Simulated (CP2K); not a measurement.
# CH4FSi− (SMILES C[SiH-]F): a chain of runs, part 2 of 2

CP2K 2026.2. The steps go on from the part before.

## (5) Energy and forces at GFN1-xTB (run 4)

Input file job.inp:

```
&GLOBAL
  PROJECT job
  RUN_TYPE ENERGY_FORCE
  PRINT_LEVEL MEDIUM
&END GLOBAL
&FORCE_EVAL
  METHOD QS
  &DFT
    CHARGE -1
    MULTIPLICITY 1
    &QS
      METHOD XTB
      EPS_DEFAULT 1.0E-10
      &XTB
        GFN_TYPE TBLITE
        &TBLITE
          METHOD GFN1
        &END TBLITE
        CHECK_ATOMIC_CHARGES F
      &END XTB
    &END QS
    &POISSON
      PERIODIC NONE
      POISSON_SOLVER ANALYTIC
    &END POISSON
    &SCF
      SCF_GUESS ATOMIC
      EPS_SCF 1.0E-07
      MAX_SCF 150
      ADDED_MOS 2
      &DIAGONALIZATION
        ALGORITHM STANDARD
      &END DIAGONALIZATION
      &MIXING
        METHOD DIRECT_P_MIXING
        ALPHA 0.4
      &END MIXING
      &SMEAR ON
        METHOD FERMI_DIRAC
        ELECTRONIC_TEMPERATURE [K] 300
      &END SMEAR
    &END SCF
    &PRINT
      &MOMENTS
        PERIODIC F
        REFERENCE COM
        MAX_MOMENT 1
      &END MOMENTS
      &MO ON
        ENERGIES T
        OCCUPATION_NUMBERS T
        NDIGITS 6
        &EACH
          QS_SCF 0
        &END EACH
        ADD_LAST NUMERIC
      &END MO
      &HIRSHFELD OFF
      &END HIRSHFELD
    &END PRINT
  &END DFT
  &SUBSYS
    &CELL
      ABC [angstrom] 20 19 18.1
      PERIODIC NONE
    &END CELL
    &COORD
      C     -1.284387    -0.299490    -0.929222
      Si     0.330213    -1.339080    -0.938342
      F     -0.046227    -2.418050     0.354658
      H     -2.114187    -0.853030    -1.380722
      H     -1.138767     0.599120    -1.539082
      H     -1.621737     0.030790     0.062048
      H      1.882770     0.234180     0.548170
    &END COORD
    &TOPOLOGY
      &CENTER_COORDINATES
      &END CENTER_COORDINATES
    &END TOPOLOGY
  &END SUBSYS
  &PRINT
    &FORCES ON
    &END FORCES
  &END PRINT
&END FORCE_EVAL
```

On the command line:

```console
$ OMP_NUM_THREADS=1 cp2k.psmp -i job.inp > job.out 2>&1
```

The program printed:

```text
CP2K| version string:                                       CP2K version 2026.2
[...]
 GLOBAL| Method name                                                        CP2K
[...]
 GLOBAL| Run type                                                   ENERGY_FORCE
[...]
                             - Atoms:                                          7
[...]
                             - Spherical basis functions:                     25
[...]
 Number of electrons:                                                         20
[...]
  *** SCF run converged in    14 steps ***
[...]
  Fermi energy:                                                -0.07206588391085
[...]
 TB_DIPOLE| Moment [Debye]         -3.24350606      -2.69328245      -3.03567616
 TB_DIPOLE| Derivative [a.u.]       0.00000000       0.00000000       0.00000000
[...]
 ENERGY| Total FORCE_EVAL ( QS ) energy [hartree]            -11.410448110173384
 FORCES| Atomic forces [hartree/bohr]
 FORCES|   Atom     x               y               z               |f|
 FORCES|      1 -3.12858073E-03  5.57560670E-03  3.30248236E-03   7.19595700E-03
 FORCES|      2  2.59228838E-02 -5.56720206E-04  3.69416324E-02   4.51330261E-02
 FORCES|      3  1.93099395E-03  1.40394726E-02 -1.80633709E-02   2.29591136E-02
 FORCES|      4 -1.15306626E-03 -5.75283824E-04 -7.44660388E-04   1.48829848E-03
 FORCES|      5 -2.36682399E-03  9.37552003E-04  1.87447733E-04   2.55264495E-03
 FORCES|      6  9.84933870E-05 -1.55412200E-04 -9.67182266E-04   9.84528027E-04
 FORCES|      7 -2.13039001E-02 -1.92652151E-02 -2.06563489E-02   3.53792231E-02
 FORCES| Sum    -3.46944695E-18  1.38777878E-17 -1.42247325E-16
 FORCES| Total atomic force                                       1.42964791E-16
[...]
```

Run time: 1.3 s. Hardware: 1 thread of AMD EPYC 7R43 (Zen 3), shared host; peak memory 0.19 GiB.

## (6) Energy and forces at GFN1-xTB (run 5)

Input file calc.inp:

```
&global
  project calc
  run_type ENERGY_FORCE
  print_level MEDIUM
&end global
&force_eval
  method QS
  &dft
    charge -1
    ! Quickstep
    &qs
      method XTB
      eps_default 1.0E-10
      &xtb
        gfn_type TBLITE
        &tblite
          method GFN1
        &end tblite
        check_atomic_charges F
      &end xtb
    &end qs
    ! cluster boundary conditions
    &poisson
      periodic NONE
      poisson_solver ANALYTIC
    &end poisson
    &scf
      scf_guess ATOMIC
      eps_scf 1.0E-07
      max_scf 150
      added_mos 2
      &diagonalization
        algorithm STANDARD
      &end diagonalization
      &mixing
        method DIRECT_P_MIXING
        alpha 0.4
      &end mixing
      &smear ON
        method FERMI_DIRAC
        electronic_temperature [K] 300
      &end smear
    &end scf
    &print
      &moments
        periodic F
        reference COM
        max_moment 1
      &end moments
      &mo ON
        energies T
        occupation_numbers T
        ndigits 6
        &each
          qs_scf 0
        &end each
        add_last NUMERIC
      &end mo
      &hirshfeld OFF
      &end hirshfeld
    &end print
  &end dft
  &subsys
    ! vacuum box
    &cell
      abc 20.2 19 18.3
      periodic NONE
    &end cell
    &coord
      C     -1.506164    -0.524224    -1.141565
      Si     0.108436    -1.563814    -1.150685
      F     -0.268004    -2.642784     0.142315
      H     -2.335964    -1.077764    -1.593065
      H     -1.360544     0.374386    -1.751425
      H     -1.843514    -0.193944    -0.150295
      H      1.882770     0.234180     0.548170
    &end coord
    &topology
      &center_coordinates
      &end center_coordinates
    &end topology
  &end subsys
  ! extra output
  &print
    &forces ON
    &end forces
  &end print
&end force_eval
```

On the command line:

```console
$ OMP_NUM_THREADS=1 cp2k.psmp calc.inp > calc.out
```

The program printed:

```text
CP2K| version string:                                       CP2K version 2026.2
[...]
 GLOBAL| Method name                                                        CP2K
[...]
 GLOBAL| Run type                                                   ENERGY_FORCE
[...]
                             - Atoms:                                          7
[...]
                             - Spherical basis functions:                     25
[...]
 Number of electrons:                                                         20
[...]
  *** SCF run converged in    15 steps ***
[...]
  Fermi energy:                                                -0.08608148593737
[...]
 TB_DIPOLE| Moment [Debye]         -4.25026810      -3.64163658      -3.94663989
 TB_DIPOLE| Derivative [a.u.]       0.00000000       0.00000000       0.00000000
[...]
 ENERGY| Total FORCE_EVAL ( QS ) energy [hartree]            -11.387681990436523
 FORCES| Atomic forces [hartree/bohr]
 FORCES|   Atom     x               y               z               |f|
 FORCES|      1 -4.23417390E-03  4.84139262E-03  2.12566119E-03   6.77390188E-03
 FORCES|      2  2.20965308E-02 -3.15762154E-03  3.53768242E-02   4.18299765E-02
 FORCES|      3  1.49398342E-03  1.34215677E-02 -1.90134611E-02   2.33212815E-02
 FORCES|      4 -1.77631155E-03 -4.73078843E-04 -7.67511769E-04   1.99202425E-03
 FORCES|      5 -2.24882046E-03  8.58402022E-04  3.08222642E-04   2.42673622E-03
 FORCES|      6  5.33439937E-04 -3.83736200E-04 -1.19526091E-03   1.36398691E-03
 FORCES|      7 -1.58646482E-02 -1.51069258E-02 -1.68344743E-02   2.76279893E-02
 FORCES| Sum     2.42861287E-17 -8.84708973E-17 -1.04083409E-17
 FORCES| Total atomic force                                       9.23322764E-17
[...]
```

Run time: 1.1 s. Hardware: 1 thread of AMD EPYC 7R43 (Zen 3), shared host; peak memory 0.19 GiB.

## (7) Energy and gradient at GFN1-xTB (run 6)

Input file qs.inp:

```
&GLOBAL
  PROJECT_NAME qs
  RUN_TYPE ENERGY_FORCE
  PRINT_LEVEL MEDIUM
&END GLOBAL

&FORCE_EVAL
  METHOD Quickstep
  &DFT
    CHARGE -1
    &QS
      METHOD XTB
      EPS_DEFAULT 1.0E-10
      &XTB
        GFN_TYPE TBLITE
        &TBLITE
          METHOD GFN1
        &END TBLITE
        CHECK_ATOMIC_CHARGES F
      &END XTB
    &END QS
    &POISSON
      PERIODIC NONE
      POISSON_SOLVER ANALYTIC
    &END POISSON
    &SCF
      SCF_GUESS ATOMIC
      EPS_SCF 1.0E-07
      MAX_SCF 150
      ADDED_MOS 2
      &DIAGONALIZATION
        ALGORITHM STANDARD
      &END DIAGONALIZATION
      &MIXING
        METHOD DIRECT_P_MIXING
        ALPHA 0.4
      &END MIXING
      &SMEAR ON
        METHOD FERMI_DIRAC
        ELECTRONIC_TEMPERATURE [K] 300
      &END SMEAR
    &END SCF
    &PRINT
      &MOMENTS
        PERIODIC F
        REFERENCE COM
        MAX_MOMENT 1
      &END MOMENTS
      &MO ON
        ENERGIES T
        OCCUPATION_NUMBERS T
        NDIGITS 6
        &EACH
          QS_SCF 0
        &END EACH
        ADD_LAST NUMERIC
      &END MO
      &HIRSHFELD OFF
      &END HIRSHFELD
    &END PRINT
  &END DFT
  &SUBSYS
    &CELL
      ABC 20.7 19.3 18.7
      PERIODIC NONE
    &END CELL
    &COORD
      C     -1.949777    -0.973752    -1.566306
      Si    -0.335177    -2.013342    -1.575426
      F     -0.711617    -3.092312    -0.282426
      H     -2.779577    -1.527292    -2.017806
      H     -1.804157    -0.075142    -2.176166
      H     -2.287127    -0.643472    -0.575036
      H      1.882770     0.234180     0.548170
    &END COORD
    &TOPOLOGY
      &CENTER_COORDINATES
      &END CENTER_COORDINATES
    &END TOPOLOGY
  &END SUBSYS
  &PRINT
    &FORCES ON
    &END FORCES
  &END PRINT
&END FORCE_EVAL
```

On the command line:

```console
$ OMP_NUM_THREADS=1 cp2k.psmp qs.inp > qs.out
```

The program printed:

```text
CP2K| version string:                                       CP2K version 2026.2
[...]
 GLOBAL| Method name                                                        CP2K
[...]
 GLOBAL| Run type                                                   ENERGY_FORCE
[...]
                             - Atoms:                                          7
[...]
                             - Spherical basis functions:                     25
[...]
 Number of electrons:                                                         20
[...]
  *** SCF run converged in    20 steps ***
[...]
  Fermi energy:                                                -0.09101584235925
[...]
 TB_DIPOLE| Moment [Debye]         -5.88949460      -5.13826626      -5.38428681
 TB_DIPOLE| Derivative [a.u.]       0.00000000       0.00000000       0.00000000
[...]
 ENERGY| Total FORCE_EVAL ( QS ) energy [hartree]            -11.361152326681964
 FORCES| Atomic forces [hartree/bohr]
 FORCES|   Atom     x               y               z               |f|
 FORCES|      1 -5.51064546E-03  4.08028874E-03  8.33007062E-04   6.90723319E-03
 FORCES|      2  1.30770160E-02 -1.19233755E-02  2.67028224E-02   3.20346056E-02
 FORCES|      3  1.53103665E-03  1.29527479E-02 -1.90211296E-02   2.30634153E-02
 FORCES|      4 -2.55039187E-03 -1.01989532E-04 -6.43265594E-04   2.63224071E-03
 FORCES|      5 -2.20615588E-03  8.28920015E-04  3.95316187E-04   2.38966673E-03
 FORCES|      6  8.40140918E-04 -4.76680562E-04 -1.37874997E-03   1.68345259E-03
 FORCES|      7 -5.18100035E-03 -5.35991103E-03 -6.88800044E-03   1.01496779E-02
 FORCES| Sum    -5.20417043E-18  1.82145965E-17 -5.29090660E-17
 FORCES| Total atomic force                                       5.61980799E-17
[...]
```

Wall time 1.1 s (1 thread of AMD EPYC 7R43 (Zen 3), shared host); peak memory 0.18 GiB.

## (8) What came out

This closing draws on all 2 parts.

```
                                 quantity                                       value
            run 2, GFN1-xTB: total energy                                -11.46944 Eh
             run 2, GFN1-xTB: HOMO energy                                    -3.97 eV
             run 2, GFN1-xTB: LUMO energy                                     0.04 eV
           run 2, GFN1-xTB: HOMO–LUMO gap                                     4.01 eV
run 2, GFN1-xTB: largest force on an atom                                  2.541 eV/Å
            run 3, GFN1-xTB: total energy                                -11.43789 Eh
             run 3, GFN1-xTB: HOMO energy                                    -3.70 eV
             run 3, GFN1-xTB: LUMO energy                                    -0.41 eV
           run 3, GFN1-xTB: HOMO–LUMO gap                                     3.29 eV
run 3, GFN1-xTB: largest force on an atom                                  2.373 eV/Å
            run 4, GFN1-xTB: total energy                                -11.41045 Eh
             run 4, GFN1-xTB: HOMO energy                                    -3.46 eV
             run 4, GFN1-xTB: LUMO energy                                    -1.07 eV
           run 4, GFN1-xTB: HOMO–LUMO gap                                     2.40 eV
run 4, GFN1-xTB: largest force on an atom                                  2.321 eV/Å
            run 5, GFN1-xTB: total energy                                -11.38768 Eh
             run 5, GFN1-xTB: HOMO energy                                    -3.10 eV
             run 5, GFN1-xTB: LUMO energy                                    -1.58 eV
           run 5, GFN1-xTB: HOMO–LUMO gap                                     1.51 eV
run 5, GFN1-xTB: largest force on an atom                                  2.151 eV/Å
            run 6, GFN1-xTB: total energy                                -11.36115 Eh
             run 6, GFN1-xTB: HOMO energy                                    -2.71 eV
             run 6, GFN1-xTB: LUMO energy                                    -2.25 eV
           run 6, GFN1-xTB: HOMO–LUMO gap                                     0.46 eV
run 6, GFN1-xTB: largest force on an atom                                  1.647 eV/Å
                          run 1, GFN1-xTB  no result (charge collapsed onto one atom)
```

What this shows: 1 of the 6 runs ended normally but are set aside, since settings or state are in doubt.
